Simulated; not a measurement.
## How far each method lies from UCCSDT(Q) for HN–CH, quartet

Geometry: a point of a bend scan, not a stationary point.

```xyz
4

N    -0.0887    0.1695    0.6235
C     0.1796   -0.2029   -0.7349
H    -0.3256    0.7507    1.4377
H    -0.5827   -0.6876   -1.3448
```

Basis cc-pVDZ. Only valence electrons are correlated (noble-gas cores frozen), which leaves 11 electrons in 36 orbitals. Prefix R: restricted or restricted open-shell reference; prefix U: unrestricted. Active spaces: valence = (11e, 10o) chosen from the atoms' valence shells.

Full CI isn't at hand for all of this; UCCSDT(Q) serves as the reference, and is uncertain by about the last step of the cluster series. The frozen core follows each run's orbitals, which can shift R against U totals by a few meV.

For open shells CISD is restricted-active-space CI with the open shells as a complete middle space.

The UHF ⟨S²⟩ is 3.770 and the T1 diagnostic (RCCSD) is 0.0425. The largest doubles amplitude (RCCSD) is 0.025 and the T1 diagnostic (UCCSD) is 0.0343.

From what is known of these methods and the diagnostics, rank them by the size of their error in total energy against UCCSDT(Q) in cc-pVDZ, smallest first (an estimate: the text doesn't fix the numbers).
A. UCCSD
B. BCCD(T)
C. RMP2
D. MRCISD (valence space)
E. UCCSDT

E (0.44 mEh), B (1.35 mEh), A (7.25 mEh), D (12.41 mEh), C (38.22 mEh).

All errors are against UCCSDT(Q) in cc-pVDZ. Within each family the higher level lies nearer, as is usual though not guaranteed.

Natural occupations of CASSCF (valence space) about the gap: 1.982 1.976 1.971 1.008 1.001 0.998 0.033 0.021 0.018; effectively unpaired electrons, Σ n²(2−n)², 3.01.

Time and hardware: 19 timed runs behind this (inputs of 4 atoms) took 0.3 to 41 s of wall time each (median 2.7 s), on one thread of Arm Neoverse V1. Among them: BCCD(T)/cc-pVDZ, 2.7 s; CCSD(T)/cc-pVDZ (2 runs), 5.5 s each; CCSDT(Q)/cc-pVDZ (2 runs), 34 to 41 s each. Launch command: `dft run in.yaml --threads 1 --pin off --events-out ev --progress --plain --max-ram 2393MiB`. This isn't a like-for-like benchmark. The hosts were shared, so the times are rough. The program was a development build.
